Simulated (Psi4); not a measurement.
# C2H2S (ethenethione): MP3/def2-TZVP

What is the energy change on altering one bond length of C2H2S (ethenethione) at MP3/def2-TZVP? 

The calculation is run with Psi4 1.11.

## (1) Starting point

The species is C2H2S (5 atoms), meant as a singlet with charge 0. As SMILES, `C=C=S`. The shape is that of a PBE0-D4/def2-TZVP optimisation.

Bond lengths: C1–C2 1.303 Å, C2–S3 1.551 Å, C1–H4 1.084 Å, C1–H5 1.084 Å. Angles: C1–C2–S3 180.0°, C2–C1–H4 120.5°, C2–C1–H5 120.5°, H4–C1–H5 118.9°.

## (2) A single-point energy at MP3/def2-TZVP

Contents of c2h2s.in:

```
memory 2200 mb

molecule {
  C      0.548210    -0.249340     0.104130
  C     -0.620590     0.282310    -0.117960
  S     -2.011740     0.915010    -0.382210
  H      1.399960     0.016540    -0.510810
  H      0.684170    -0.964520     0.906870
  symmetry c1
}

set basis def2-TZVP
set puream true
set e_convergence 1e-09
set d_convergence 1e-08
set scf_type pk
set num_frozen_docc 7
set mp_type conv

energy('mp3')
```

The run is started by

```
psi4 -n 1 c2h2s.in c2h2s.out
```

c2h2s.out, shortened:

```text
[...]
  Running in c1 symmetry.
[...]
  Nuclear repulsion =   79.173432669101587
[...]
  Multiplicity = 1
[...]
  Nalpha       = 15
  Nbeta        = 15
[...]
    Number of basis functions: 111
[...]
   @RHF iter   1:  -474.33247377871726   -5.73051e-01   3.43885e-03 DIIS/ADIIS
[...]
   @RHF iter  13:  -474.41586702292875   -2.38742e-12   3.80453e-09 DIIS
[...]
    Orbital Energies [Eh]
    ---------------------
    Doubly Occupied:
       1A    -91.966912     2A    -11.339253     3A    -11.248275
       4A     -8.972916     5A     -6.654416     6A     -6.652942
       7A     -6.651978     8A     -1.112837     9A     -0.991614
      10A     -0.712918    11A     -0.629164    12A     -0.589347
      13A     -0.502750    14A     -0.426313    15A     -0.328836
[...]
  @RHF Final Energy:  -474.41586702292875
   => Energetics <=
    Nuclear Repulsion Energy =             79.1734326691015866
    One-Electron Energy =                -809.6176569735698649
    Two-Electron Energy =                 256.0283572815395701
    Total Energy =                       -474.4158670229287509
[...]
 Multipole Moments:
 ------------------------------------------------------------------------------------
     Multipole            Electronic (a.u.)      Nuclear  (a.u.)        Total (a.u.)
 ------------------------------------------------------------------------------------
 L = 1.  Multiply by 2.5417464519 to convert [e a0] to [Debye]
 Dipole X            :         -3.4489792            3.9692662            0.5202870
 Dipole Y            :          1.5687841           -1.8054212           -0.2366371
 Dipole Z            :         -0.6553688            0.7542382            0.0988695
 Magnitude           :                                                    0.5800611
[...]
	SCS-MP2 Total Energy (a.u.)        :  -474.88213906050947
	SOS-MP2 Total Energy (a.u.)        :  -474.87898894420937
[...]
	SOS-PI-MP2 Total Energy (a.u.)     :  -474.91461370738477
[...]
	MP2 Total Energy (a.u.)            :  -474.88843929310991
[...]
	SCS-MP3 Total Energy (a.u.)        :  -474.88779807878456
[...]
	MP3 Total Energy (a.u.)            :  -474.91107536621018
[...]
```

It took 29 s on 1 thread of AMD EPYC 7R43 (Zen 3), shared host; peak memory 1.4 GiB.

## (3) The distorted shape, same level

Contents of job.py:

```python
import psi4

psi4.set_memory('2200 MB')
psi4.set_num_threads(1)
psi4.set_output_file('psi4.out', False)

m = psi4.geometry("""
0 1
C      0.480232     0.108238    -0.297227
C     -0.688568     0.639888    -0.519317
S     -2.079718     1.272588    -0.783567
H      1.331982     0.374118    -0.912167
H      0.684170    -0.964520     0.906870
symmetry c1
""")

options = {'basis': 'def2-TZVP', 'reference': 'rhf', 'puream': True, 'e_convergence': 1e-09, 'd_convergence': 1e-08, 'scf_type': 'pk', 'num_frozen_docc': 7, 'mp_type': 'conv'}
psi4.set_options(options)

result = psi4.energy('mp3')
print('E =', round(result, 9))
for k, v in sorted(psi4.core.scalar_variables().items()):
    print(f'{k:45s} {v:18.10f}')
```

The run is started by

```
python job.py
```

psi4.out, shortened:

```text
[...]
  Running in c1 symmetry.
[...]
  Nuclear repulsion =   77.606867000303282
[...]
  Multiplicity = 1
[...]
  Nalpha       = 15
  Nbeta        = 15
[...]
    Number of basis functions: 111
[...]
   @RHF iter   1:  -474.23751365697825   -6.94656e-01   3.27505e-03 DIIS/ADIIS
[...]
   @RHF iter  13:  -474.32503296824132   -3.03544e-11   8.54147e-09 DIIS
[...]
    Orbital Energies [Eh]
    ---------------------
    Doubly Occupied:
       1A    -91.970125     2A    -11.339814     3A    -11.290325
       4A     -8.975995     5A     -6.657468     6A     -6.656008
       7A     -6.655010     8A     -1.110712     9A     -0.980992
      10A     -0.695517    11A     -0.595397    12A     -0.528280
      13A     -0.504500    14A     -0.413220    15A     -0.331424
[...]
  @RHF Final Energy:  -474.32503296824132
   => Energetics <=
    Nuclear Repulsion Energy =             77.6068670003032821
    One-Electron Energy =                -806.4542261762657063
    Two-Electron Energy =                 254.5223262077211075
    Total Energy =                       -474.3250329682413167
[...]
 Multipole Moments:
 ------------------------------------------------------------------------------------
     Multipole            Electronic (a.u.)      Nuclear  (a.u.)        Total (a.u.)
 ------------------------------------------------------------------------------------
 L = 1.  Multiply by 2.5417464519 to convert [e a0] to [Debye]
 Dipole X            :         -3.5417873            4.0307471            0.4889599
 Dipole Y            :          1.9049468           -2.1288235           -0.2238766
 Dipole Z            :         -1.0225425            1.1172353            0.0946929
 Magnitude           :                                                    0.5460488
[...]
	SCS-MP2 Total Energy (a.u.)        :  -474.80220791058957
	SOS-MP2 Total Energy (a.u.)        :  -474.79936129078129
[...]
	SOS-PI-MP2 Total Energy (a.u.)     :  -474.83584808482283
[...]
	MP2 Total Energy (a.u.)            :  -474.80790115020625
[...]
	SCS-MP3 Total Energy (a.u.)        :  -474.80769389817499
[...]
	MP3 Total Energy (a.u.)            :  -474.82984510054803
[...]
```

Run time: 32 s. Hardware: 1 thread of AMD EPYC 7R43 (Zen 3), shared host; peak memory 1.4 GiB.

## (4) Summary of results

Level: MP3/def2-TZVP, 7 core orbitals frozen.

| quantity | value |
| --- | --- |
| first shape: total energy | -474.91108 Eh |
| first shape: HOMO energy (Hartree–Fock orbitals) | -8.95 eV |
| first shape: LUMO energy (Hartree–Fock orbitals) | 1.66 eV |
| first shape: HOMO–LUMO gap (Hartree–Fock orbitals) | 10.60 eV |
| first shape: correlation energy (7 core orbitals frozen) | -495.2 mEh |
| distorted shape: total energy | -474.82985 Eh |
| distorted shape: HOMO energy (Hartree–Fock orbitals) | -9.02 eV |
| distorted shape: LUMO energy (Hartree–Fock orbitals) | 0.67 eV |
| distorted shape: HOMO–LUMO gap (Hartree–Fock orbitals) | 9.68 eV |
| distorted shape: correlation energy (7 core orbitals frozen) | -504.8 mEh |
| energy change with the C1–H5 bond stretched from 1.084 to 1.625 Å | 2.210 eV |

One bond (distorted shape) is far stretched, which a spin-restricted single reference describes badly; perturbation theory on it can break down and give far too much correlation. With the C1–H5 bond stretched from 1.084 to 1.625 Å the energy rises by 2.21 eV (213 kJ/mol). The first shape isn't relaxed at this level, so the change isn't measured from a minimum. A restricted reference can't describe the breaking bond well at this length.
